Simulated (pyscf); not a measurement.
Four-centre exchange: `[F][N]([F])[F]` + `[SiH4]` -> `[F][SiH3]` + `[F][NH][F]`

Gas phase, singlet surface, charge 0. Bonds broken: F1–N2, Si5–H6. Bonds formed: F1–Si5, N2–H6. Structures and frequencies: ωB97X-D3(BJ)/def2-SVP in PySCF.

Transition state (Å):

```xyz
9

F     -0.4101    -0.6655     0.2595
N     -2.3696    -0.3027     0.4589
F     -2.4292    -1.2905     1.3236
F     -2.6932    -0.8526    -0.6823
Si     0.2483     0.6966    -0.6622
H     -1.2059     1.2697    -0.4024
H      1.4839    -0.2135    -0.5898
H      0.0666     0.6707    -2.1544
H      0.8973     1.9172    -0.0685
```

One imaginary mode, 568i cm⁻¹; descent along it reached the two sides named. The side columns below give unrelaxed geometries, not equilibrium bond lengths: the N–F bond in free NF₃ is clearly shorter than the reactant-side value.

```tsv
bond	change	reactant side (Å)	saddle	product side
F1–N2	breaks	1.507	2.003	2.8
Si5–H6	breaks	1.473	1.585	3.1
F1–Si5	forms	3.1	1.772	1.647
N2–H6	forms	3.4	2.137	1.040
```

Electronic energies relative to the separated reactants (kJ/mol):

```csv
level,barrier,reaction energy
ωB97X-D3(BJ)/def2-TZVP,266.9,-310.0
PBE/def2-TZVP,140.8,-282.9
r²SCAN/def2-TZVP,156.8,-298.0
B3LYP-D3(BJ)/def2-TZVP,194.2,-314.7
PBE0-D3(BJ)/def2-TZVP,210.9,-303.2
M06-2X/def2-TZVP,262.0,-328.8
ωB97M-D3(BJ)/def2-TZVP,254.8,-315.7
HF/def2-TZVP,422.0,-351.0
```

With ωB97M-D3(BJ)/def2-TZVP energies and thermal terms (ideal gas, 1 atm, RRHO with modes under 100 cm⁻¹ raised to 100, one conformer, R ln 2 for rigid chiral ones), in kJ/mol:

| T (K) | ΔH‡ | ΔG‡ | ΔH | ΔG |
|---|---|---|---|---|
| 298 | 250.2 | 287.2 | -302.2 | -310.1 |
| 600 | 253.5 | 323.3 | -303.9 | -317.5 |
| 900 | 257.0 | 357.5 | -305.6 | -323.9 |
| 1200 | 260.4 | 390.4 | -307.0 | -329.8 |

One saddle was located; it need not be the lowest between these sides. The saddle's closed-shell reference is unstable to symmetry breaking, so a lower broken-symmetry solution exists there and the barriers above are those of the restricted state; the reactants and products are stable.
